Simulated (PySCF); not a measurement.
**CCSD(T)/STO-6G run of SiH4O (Si(OH)H3)**

Aim: the vertical ionisation energy of SiH4O (Si(OH)H3) at CCSD(T)/STO-6G, from 2 runs. The job is set up through a Python script.

The calculation is run with PySCF 2.14.0.

6 further runs of the same task are left out: 6 set aside as unsound or not needed.

## (1) Starting point

SiH4O: 6 atoms, total charge 0, spin state singlet. SMILES: `[H][Si]([H])([H])O`. The coordinates come from a GFN2-xTB relaxation.

Bond lengths: Si1–O2 1.625 Å, O2–H3 0.953 Å, Si1–H4 1.464 Å, Si1–H5 1.464 Å, Si1–H6 1.453 Å. Angles: Si1–O2–H3 122.4°, O2–Si1–H4 110.3°, O2–Si1–H5 110.3°, O2–Si1–H6 101.4°, H4–Si1–H5 108.8°, H4–Si1–H6 112.9°, H5–Si1–H6 112.9°.

## (2) The energy at CCSD(T)/STO-6G

The input, job.py:

```python
# Si(OH)H3
from pyscf import gto, cc

system = gto.Mole()
system.atom = [
    ('Si', (-0.059940, -0.114970, -0.407910)),
    ('O', (-0.059540, -0.091910, 1.217130)),
    ('H', (0.327320, 0.620940, 1.717260)),
    ('H', (1.313150, -0.112770, -0.916850)),
    ('H', (-0.760380, 1.058380, -0.933190)),
    ('H', (-0.760600, -1.359670, -0.676430)),
]
system.max_memory = 1860
system.charge = 0
system.verbose = 3
system.spin = 0
system.basis = 'sto-6g'
system.build()

myscf = system.RHF()
myscf.conv_tol = 1e-10
myscf.kernel()
if not myscf.converged:
    myscf = myscf.newton().run(myscf.mo_coeff, myscf.mo_occ)

mycc = cc.CCSD(myscf, frozen=6)
mycc.kernel()
e_t = mycc.ccsd_t()
e_final = mycc.e_tot + e_t
print(f'total energy: {e_final:.8f} hartree')
```

Run with:

```
$ OMP_NUM_THREADS=1 python job.py
```

The log of the run:

```text
converged SCF energy = -364.77250366604
E(CCSD) = -364.8714331060885  E_corr = -0.09892944004814987
CCSD(T) correction = -0.00139316932481274
total energy: -364.87282628 hartree
```

It took 1 s on 1 thread of Arm Neoverse V1, shared host; peak memory 0.12 GiB.

## (3) The doublet cation at the same level

The input, input.py:

```python
from pyscf import gto, scf, cc

system = gto.M(
    atom='''
Si    -0.059940    -0.114970    -0.407910
O     -0.059540    -0.091910     1.217130
H      0.327320     0.620940     1.717260
H      1.313150    -0.112770    -0.916850
H     -0.760380     1.058380    -0.933190
H     -0.760600    -1.359670    -0.676430
''',
    max_memory=1860,
    charge=1,
    basis='sto-6g',
    verbose=3,
    spin=1,
)

hf = scf.UHF(system)
hf.conv_tol = 1e-10
hf.kernel()
if not hf.converged:
    hf = hf.newton().run(hf.mo_coeff, hf.mo_occ)

mycc = cc.CCSD(hf, frozen=6)
mycc.kernel()
e_t = mycc.ccsd_t()
e_tot = mycc.e_tot + e_t
print('Final energy', e_tot)
```

Run with:

```
$ OMP_NUM_THREADS=1 python input.py
```

The log of the run:

```text
converged SCF energy = -364.52148435545  <S^2> = 0.75704726  2S+1 = 2.0070349
E(UCCSD) = -364.6137446236297  E_corr = -0.09226026818002528
UCCSD(T) correction = -0.0011232280327772
Final energy -364.6148678516625
```

Run time: 1 s. Hardware: 1 thread of Arm Neoverse V1, shared host; peak memory 0.1 GiB.

## (4) Summary of results

Level: CCSD(T)/STO-6G, 6 core orbitals frozen.

```
                                                                  quantity          value
                                               singlet SiH4O: total energy  -364.87283 Eh
                       singlet SiH4O: dipole moment (Hartree–Fock density)         1.36 D
                        singlet SiH4O: HOMO energy (Hartree–Fock orbitals)       -9.25 eV
                        singlet SiH4O: LUMO energy (Hartree–Fock orbitals)       13.55 eV
                      singlet SiH4O: HOMO–LUMO gap (Hartree–Fock orbitals)       22.80 eV
                singlet SiH4O: correlation energy (6 core orbitals frozen)     -100.3 mEh
                                             singlet SiH4O: (T) correction      -1.39 mEh
                                              singlet SiH4O: T1 diagnostic          0.008
                                              doublet cation: total energy  -364.61487 Eh
doublet cation: HOMO energy (Hartree–Fock orbitals) (highest over α and β)      -18.42 eV
 doublet cation: LUMO energy (Hartree–Fock orbitals) (lowest over α and β)       -4.34 eV
               doublet cation: correlation energy (6 core orbitals frozen)      -93.4 mEh
                                            doublet cation: (T) correction      -1.12 mEh
                         doublet cation: ⟨S²⟩ of the reference determinant          0.757
                                             doublet cation: T1 diagnostic          0.022
                        vertical ionisation energy (to the doublet cation)       7.019 eV
```

**Reading.** The vertical ionisation energy comes to 7.02 eV (162 kcal/mol). In a minimal basis such a difference can be off by several eV, whatever the method. Mulliken charges (singlet SiH4O) of the mean-field density run from -0.54 on O2 to +0.89 on Si1; they depend strongly on the basis. The triples (singlet SiH4O) make up 1.4 % of the correlation energy. Mulliken charges (doublet cation) of the mean-field density run from -0.11 on O2 to +0.88 on Si1. The triples (doublet cation) make up 1.2 % of the correlation energy.
